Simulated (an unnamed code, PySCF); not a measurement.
Complex: C2H4 (SMILES C=C) (first 6 atoms) with CH2O (SMILES C=O); geometry from B3LYP-D3(BJ)/def2-TZVP, rigid monomers moved along the line of their centres of mass till C2···C7 is 2.96 Å.
(charge 0, multiplicity 1):
```tsv
atom	x (Å)	y (Å)	z (Å)
C	-0.6414	-0.4697	0.3149
C	0.2091	0.5451	0.2464
H	-0.3536	-1.4234	0.7403
H	-1.6558	-0.3890	-0.0569
H	-0.0744	1.4980	-0.1843
H	1.2247	0.4600	0.6134
C	-0.1825	0.2085	3.1605
O	0.7098	-0.5057	3.5252
H	-0.0255	1.2800	2.9332
H	-1.2182	-0.1594	3.0326
```

Monomers are frozen at their geometry in the pair; levels with a basis set take the counterpoise correction.

Cores are frozen in the correlated methods. CBS(a, b) extrapolates the correlation energy as X⁻³ and adds the Hartree–Fock energy of set b.

The values were computed with the unnamed code (Gaussian basis) for Hartree–Fock, density functionals and correlated methods; PySCF for the dispersion terms. Each number belongs to the level named beside it.

The comparison value is -0.89 kcal/mol (MP2/CBS(aug-cc-pVDZ, aug-cc-pVTZ) + ΔCCSD(T)/aug-cc-pVDZ). It is a level with limits of its own, not the exact answer.

### Question
Order these levels by how close they come to the comparison value for the interaction energy, closest first: r2SCAN-D3(BJ)/def2-TZVPPD, PBE/def2-TZVPPD, MP2/aug-cc-pVTZ. Give each level's value less the comparison value.

### Answer
MP2/aug-cc-pVTZ (-0.16 kcal/mol), PBE/def2-TZVPPD (0.53 kcal/mol), r2SCAN-D3(BJ)/def2-TZVPPD (-1.03 kcal/mol)

The unnamed code is a program for electronic structure.
